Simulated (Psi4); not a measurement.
# UM06-L/def2-TZVP run of BNH2Cl (SMILES N[B]Cl)

Aim: a single-point energy of BNH2Cl. 

The calculation is run with Psi4 1.11.

**1. The system as given**

BNH2Cl has 5 atoms, charge 0, and is taken as a doublet. SMILES: `N[B]Cl`. One bond was lengthened or shortened from a relaxed shape.

Bond lengths: N1–B2 1.789 Å, B2–Cl3 1.746 Å, N1–H4 1.005 Å, N1–H5 1.010 Å. Angles: N1–B2–Cl3 124.3°, B2–N1–H4 122.3°, B2–N1–H5 123.4°, H4–N1–H5 114.3°.

**2. A single-point energy at UM06-L/def2-TZVP**

Contents of calc.dat:

```
memory 1600 MB

molecule {
  0 2
  N     -0.404675     0.699090    -0.545010
  B     -0.098400    -0.544600     0.704400
  Cl     1.343200    -1.526200     0.784600
  H     -1.247375     1.246890    -0.561410
  H      0.245125     0.912090    -1.288910
  symmetry c1
  no_reorient
  no_com
}

set {
  reference            uks
  puream               true
  e_convergence        1e-09
  d_convergence        1e-08
  scf_type             pk
  dft_radial_points    99
  dft_spherical_points 590
  maxiter              200
}

e, wfn = energy('m06-l/def2-TZVP', return_wfn=True)
oeprop(wfn, 'QUADRUPOLE', 'WIBERG_LOWDIN_INDICES', 'DIPOLE')
```

On the command line:

```sh
psi4 -i calc.dat -o calc.out -n 1
```

calc.out:

```text
Psi4 1.11 release

   => Loading Basis Set <=

    Name: DEF2-TZVP
    Role: ORBITAL
    Keyword: BASIS

         ---------------------------------------------------------
                                   SCF
                              UKS Reference
                        1 Threads,   1525 MiB Core
         ---------------------------------------------------------

  ==> Geometry <==

    Molecular point group: c1
    Full point group: C1

    Geometry (in Angstrom), charge = 0, multiplicity = 2:

       Center              X                  Y                   Z               Mass
    ------------   -----------------  -----------------  -----------------  -----------------
         N           -0.404675000000     0.699090000000    -0.545010000000    14.003074004430
         B           -0.098400000000    -0.544600000000     0.704400000000    11.009305360000
         CL           1.343200000000    -1.526200000000     0.784600000000    34.968852682000
         H           -1.247375000000     1.246890000000    -0.561410000000     1.007825032230
         H            0.245125000000     0.912090000000    -1.288910000000     1.007825032230

  Running in c1 symmetry.

  Rotational constants: A =      2.24885  B =      0.09028  C =      0.08680 [cm^-1]
  Rotational constants: A =  67418.86006  B =   2706.40697  C =   2602.07034 [MHz]
  Nuclear repulsion =   70.941854707515603

  Charge       = 0
  Multiplicity = 2
  Electrons    = 31
  Nalpha       = 16
  Nbeta        = 15

  ==> Algorithm <==

  SCF Algorithm Type is PK.
  DIIS enabled.
  MOM disabled.
  Fractional occupation disabled.
  Guess Type is SAD.
  Energy threshold   = 1.00e-09
  Density threshold  = 1.00e-08
  Integral threshold = 1.00e-12

  ==> Primary Basis <==

  Basis Set: DEF2-TZVP
    Blend: DEF2-TZVP
    Number of shells: 43
    Number of basis functions: 111
    Number of Cartesian functions: 126
    Spherical Harmonics?: true
    Max angular momentum: 3

  ==> DFT Potential <==

   => LibXC <=

    Version 7.1.2

   => Composite Functional: M06-L <=

    M06-L Meta-GGA XC Functional

    Deriv               =              1
    GGA                 =           TRUE
    Meta                =           TRUE

    Exchange Hybrid     =          FALSE
    MP2 Hybrid          =          FALSE

   => Exchange Functionals <=

    1.0000   XC_MGGA_X_M06_L

   => Correlation Functionals <=

    1.0000   XC_MGGA_C_M06_L

   => LibXC Density Thresholds  <==

    XC_MGGA_C_M06_L:  1.00E-12
    XC_MGGA_X_M06_L:  1.00E-15

   => Molecular Quadrature <=

    Radial Scheme          =       TREUTLER
    Pruning Scheme         =           NONE
    Nuclear Scheme         =       TREUTLER

    Blocking Scheme        =         OCTREE
    BS radius alpha        =              1
    Pruning alpha          =              1
    Radial Points          =             99
    Spherical Points       =            590
    Total Points           =         279836
    Total Blocks           =           2096
    Max Points             =            256
    Max Functions          =            107
    Weights Tolerance      =       1.00E-15

  ==> Integral Setup <==

  Using in-core PK algorithm.
   Calculation information:
      Number of atoms:                   5
      Number of AO shells:              43
      Number of primitives:             79
      Number of atomic orbitals:       126
      Number of basis functions:       111

      Integral cutoff                 1.00e-12
      Number of threads:                 1

  Performing in-core PK
  Using 38644872 doubles for integral storage.
  We computed 392622 shell quartets total.
  Whereas there are 447931 unique shell quartets.

  ==> DiskJK: Disk-Based J/K Matrices <==

    J tasked:                  Yes
    K tasked:                   No
    wK tasked:                  No
    Memory [MiB]:             1029
    Schwarz Cutoff:          1E-12

  Cached 6.2% of DFT collocation blocks in 0.111 [GiB].

  Minimum eigenvalue in the overlap matrix is 1.9665682086E-03.
  Reciprocal condition number of the overlap matrix is 3.2106003894E-04.
    Using symmetric orthogonalization.

  ==> Pre-Iterations <==

  SCF Guess: Superposition of Atomic Densities via on-the-fly atomic UHF (no occupation information).

   -------------------------
    Irrep   Nso     Nmo
   -------------------------
     A        111     111
   -------------------------
    Total     111     111
   -------------------------

  ==> Iterations <==

                        Total Energy        Delta E     RMS |[F,P]|

   @UKS iter SAD:  -540.39238451640665   -5.40392e+02   0.00000e+00
   @UKS iter   1:  -540.61737991934376   -2.24995e-01   8.17931e-03 ADIIS/DIIS
   @UKS iter   2:  -538.74124985335504    1.87613e+00   1.45076e-02 ADIIS/DIIS
   @UKS iter   3:  -540.86840799959225   -2.12716e+00   3.44677e-03 ADIIS/DIIS
   @UKS iter   4:  -540.95886910901947   -9.04611e-02   1.54022e-03 ADIIS/DIIS
   @UKS iter   5:  -540.97225667991927   -1.33876e-02   8.72778e-04 ADIIS/DIIS
   @UKS iter   6:  -540.97723195494518   -4.97528e-03   1.46264e-04 ADIIS/DIIS
   @UKS iter   7:  -540.97736260307386   -1.30648e-04   5.20953e-05 DIIS
   @UKS iter   8:  -540.97738605641189   -2.34533e-05   1.20349e-05 DIIS
   @UKS iter   9:  -540.97738748675556   -1.43034e-06   4.46010e-06 DIIS
   @UKS iter  10:  -540.97738773768958   -2.50934e-07   1.63061e-06 DIIS
   @UKS iter  11:  -540.97738778764494   -4.99554e-08   9.31706e-07 DIIS
   @UKS iter  12:  -540.97738779997997   -1.23350e-08   3.15734e-07 DIIS
   @UKS iter  13:  -540.97738780189457   -1.91460e-09   8.20525e-08 DIIS
   @UKS iter  14:  -540.97738780202462   -1.30058e-10   3.14249e-08 DIIS
   @UKS iter  15:  -540.97738780203645   -1.18234e-11   5.13462e-09 DIIS
  Energy and wave function converged.

  ==> Post-Iterations <==

   Electrons on quadrature grid:
      Nalpha   =   15.9999999805 ; deviation = -1.954e-08
      Nbeta    =   14.9999999832 ; deviation = -1.679e-08
      Ntotal   =   30.9999999637 ; deviation = -3.634e-08

   @Spin Contamination Metric:   1.014068417E-02
   @S^2 Expected:                7.500000000E-01
   @S^2 Observed:                7.601406842E-01
   @S   Expected:                5.000000000E-01
   @S   Observed:                5.000000000E-01

    Orbital Energies [Eh]
    ---------------------

    Alpha Occupied:

       1A   -101.197539     2A    -14.175196     3A     -9.427871
       4A     -7.134230     5A     -7.128497     6A     -7.127674
       7A     -6.758079     8A     -0.825452     9A     -0.795488
      10A     -0.471320    11A     -0.447674    12A     -0.384854
      13A     -0.341873    14A     -0.333782    15A     -0.227209
      16A     -0.204847

    Alpha Virtual:

      17A     -0.078394    18A      0.022863    19A      0.065358
      20A      0.099938    21A      0.104538    22A      0.121126
      23A      0.158035    24A      0.163310    25A      0.178449
      26A      0.280652    27A      0.297072    28A      0.311170
      29A      0.327525    30A      0.341265    31A      0.353496
      32A      0.387049    33A      0.407802    34A      0.421752
      35A      0.445015    36A      0.476810    37A      0.510517
      38A      0.519262    39A      0.557450    40A      0.576246
      41A      0.600452    42A      0.688445    43A      0.738940
      44A      0.759128    45A      0.880570    46A      0.912841
      47A      0.983235    48A      0.997298    49A      1.011141
      50A      1.184009    51A      1.211449    52A      1.256672
      53A      1.290047    54A      1.427428    55A      1.617065
      56A      1.653336    57A      1.655094    58A      1.675081
      59A      1.717333    60A      1.723751    61A      1.752931
      62A      1.791152    63A      1.838148    64A      1.844455
      65A      1.871923    66A      1.873033    67A      1.882380
      68A      1.921735    69A      1.944339    70A      1.956002
      71A      2.012540    72A      2.041966    73A      2.044854
      74A      2.110573    75A      2.120253    76A      2.160595
      77A      2.288070    78A      2.315630    79A      2.324004
      80A      2.373369    81A      2.433434    82A      2.454727
      83A      2.465686    84A      2.520523    85A      2.584243
      86A      2.656751    87A      2.669703    88A      2.977529
      89A      3.025046    90A      3.119562    91A      3.246103
      92A      3.402547    93A      3.424276    94A      4.210693
      95A      4.334952    96A      4.385090    97A      4.432662
      98A      4.678200    99A      4.703050   100A      4.874872
     101A      4.884061   102A      5.076475   103A      5.106005
     104A      5.342943   105A      5.809124   106A     10.814795
     107A     10.850846   108A     11.269788   109A     13.800058
     110A     24.989068   111A     31.771857

    Beta Occupied:

       1A   -101.196761     2A    -14.174427     3A     -9.427391
       4A     -7.132947     5A     -7.128133     6A     -7.126509
       7A     -6.745839     8A     -0.820180     9A     -0.793264
      10A     -0.456754    11A     -0.442093    12A     -0.375472
      13A     -0.336656    14A     -0.321415    15A     -0.227048

    Beta Virtual:

      16A     -0.095022    17A     -0.039746    18A      0.031005
      19A      0.070406    20A      0.099652    21A      0.110071
      22A      0.132167    23A      0.158321    24A      0.175620
      25A      0.194157    26A      0.283124    27A      0.305115
      28A      0.321722    29A      0.334234    30A      0.342796
      31A      0.367301    32A      0.386772    33A      0.410381
      34A      0.420139    35A      0.446282    36A      0.481954
      37A      0.514757    38A      0.527526    39A      0.560072
      40A      0.585536    41A      0.604983    42A      0.697542
      43A      0.746335    44A      0.791634    45A      0.904585
      46A      0.916539    47A      0.986715    48A      1.000420
      49A      1.040722    50A      1.191391    51A      1.216484
      52A      1.254801    53A      1.290892    54A      1.431199
      55A      1.634635    56A      1.661019    57A      1.661841
      58A      1.679943    59A      1.729763    60A      1.740184
      61A      1.763725    62A      1.798757    63A      1.844931
      64A      1.857802    65A      1.884045    66A      1.891438
      67A      1.902778    68A      1.934650    69A      1.947462
      70A      1.980001    71A      2.012807    72A      2.054830
      73A      2.055881    74A      2.124031    75A      2.126891
      76A      2.174867    77A      2.287852    78A      2.313599
      79A      2.331616    80A      2.386858    81A      2.438072
      82A      2.462025    83A      2.481698    84A      2.519929
      85A      2.592179    86A      2.658627    87A      2.682639
      88A      2.995017    89A      3.023089    90A      3.126244
      91A      3.243394    92A      3.402137    93A      3.422967
      94A      4.213773    95A      4.340882    96A      4.387502
      97A      4.433833    98A      4.677272    99A      4.704858
     100A      4.876006   101A      4.886658   102A      5.083832
     103A      5.113019   104A      5.342294   105A      5.811494
     106A     10.815659   107A     10.851864   108A     11.269958
     109A     13.770112   110A     24.989457   111A     31.773007

    Final Occupation by Irrep:
              A
    DOCC [    15 ]
    SOCC [     1 ]
    NA   [    16 ]
    NB   [    15 ]

  @UKS Final Energy:  -540.97738780203645

   => Energetics <=

    Nuclear Repulsion Energy =             70.9418547075156027
    One-Electron Energy =                -884.8319270153749585
    Two-Electron Energy =                 312.7832830693992037
    DFT Exchange-Correlation Energy =     -39.8705985635763156
    Empirical Dispersion Energy =           0.0000000000000000
    VV10 Nonlocal Energy =                  0.0000000000000000
    Total Energy =                       -540.9773878020364464

  UHF NO Occupations:
  HONO-2 :   14  A 1.9988762
  HONO-1 :   15  A 1.9962363
  HONO-0 :   16  A 1.0000000
  LUNO+0 :   17  A 0.0037637
  LUNO+1 :   18  A 0.0011238
  LUNO+2 :   19  A 0.0001113
  LUNO+3 :   20  A 0.0000266

Computation Completed

Properties will be evaluated at   0.000000,   0.000000,   0.000000 [a0]

Properties computed using the SCF density matrix

 Multipole Moments:

 ------------------------------------------------------------------------------------
     Multipole            Electronic (a.u.)      Nuclear  (a.u.)        Total (a.u.)
 ------------------------------------------------------------------------------------

 L = 1.  Multiply by 2.5417464519 to convert [e a0] to [Debye]
 Dipole X            :        -35.0030211           34.9739645           -0.0290566
 Dipole Y            :         41.1006860          -40.8479231            0.2527629
 Dipole Z            :        -21.4341946           21.1551249           -0.2790697
 Magnitude           :                                                    0.3776418

 ------------------------------------------------------------------------------------

	total time  =         34 seconds =       0.57 minutes

Properties will be evaluated at   0.000000,   0.000000,   0.000000 [a0]
OEProp: No title given, name of density matrix used for the following properties is 'SCF alpha density'

 Multipole Moments:

 ------------------------------------------------------------------------------------
     Multipole            Electronic (a.u.)      Nuclear  (a.u.)        Total (a.u.)
 ------------------------------------------------------------------------------------

 L = 1.  Multiply by 2.5417464519 to convert [e a0] to [Debye]
 Dipole X            :        -35.0030211           34.9739645           -0.0290566
 Dipole Y            :         41.1006860          -40.8479231            0.2527629
 Dipole Z            :        -21.4341946           21.1551249           -0.2790697
 Magnitude           :                                                    0.3776418

 L = 2.  Multiply by 1.3450342976 to convert [e a0^2] to [Debye ang]
 Quadrupole XX       :       -137.3011032          119.5661874          -17.7349159
 Quadrupole XY       :        134.3260228         -135.3219705           -0.9959476
 Quadrupole XZ       :        -69.7787026           69.6268852           -0.1518174
 Quadrupole YY       :       -185.5385025          167.4420372          -18.0964652
 Quadrupole YZ       :         94.8279249          -95.7671659           -0.9392410
 Quadrupole ZZ       :        -78.9814331           60.7144229          -18.2670102
 Traceless XX        :         -3.3607570            3.6586382            0.2978812
 Traceless YY        :        -51.5981562           51.5344881           -0.0636681
 Traceless ZZ        :         54.9589132          -55.1931263           -0.2342131

 ------------------------------------------------------------------------------------

  Wiberg Bond Indices using Orthogonal Lowdin Orbitals:

  Total Bond Index:
  Irrep: 1 Size: 5 x 5

                 1                   2                   3                   4                   5

    1     0.00000000000000     1.52637626525983     0.09770670746909     0.99815289551379     0.99309580828966
    2     1.52637626525983     0.00000000000000     2.34767946408367     0.07475300132086     0.08147652554181
    3     0.09770670746909     2.34767946408367     0.00000000000000     0.00771352836045     0.00598514072144
    4     0.99815289551379     0.07475300132086     0.00771352836045     0.00000000000000     0.03601998404386
    5     0.99309580828966     0.08147652554181     0.00598514072144     0.03601998404386     0.00000000000000

  Alpha Contribution:
  Irrep: 1 Size: 5 x 5

                 1                   2                   3                   4                   5

    1     0.00000000000000     0.80526333466627     0.05616241517731     0.49724356172352     0.49886480075401
    2     0.80526333466627     0.00000000000000     1.18599717704733     0.03981402452782     0.04327678478059
    3     0.05616241517731     1.18599717704733     0.00000000000000     0.00425426183619     0.00404269828877
    4     0.49724356172352     0.03981402452782     0.00425426183619     0.00000000000000     0.01848801787544
    5     0.49886480075401     0.04327678478059     0.00404269828877     0.01848801787544     0.00000000000000

  Beta Contribution:
  Irrep: 1 Size: 5 x 5

                 1                   2                   3                   4                   5

    1     0.00000000000000     0.72111293059356     0.04154429229178     0.50090933379027     0.49423100753565
    2     0.72111293059356     0.00000000000000     1.16168228703633     0.03493897679304     0.03819974076122
    3     0.04154429229178     1.16168228703633     0.00000000000000     0.00345926652426     0.00194244243266
    4     0.50090933379027     0.03493897679304     0.00345926652426     0.00000000000000     0.01753196616842
    5     0.49423100753565     0.03819974076122     0.00194244243266     0.01753196616842     0.00000000000000

  Atomic Valences:

 #  #
 Irrep: 1
      1:    3.615331676532368
      2:    4.030285256206156
      3:    2.459084840634645
      4:    1.116639409238962
      5:    1.116577458596766

    Psi4 run time: 0:00:34.30
```

It took 35 s on 1 thread of Intel Xeon 6975P-C (Granite Rapids), shared host; peak memory 0.64 GiB.

**3. Results**

At UM06-L/def2-TZVP:

| quantity | value |
| --- | --- |
| total energy | -540.97739 Eh |
| dipole moment | 0.96 D |
| HOMO energy (highest over α and β) | -5.57 eV |
| LUMO energy (lowest over α and β) | -2.59 eV |
| ⟨S²⟩ | 0.760 |
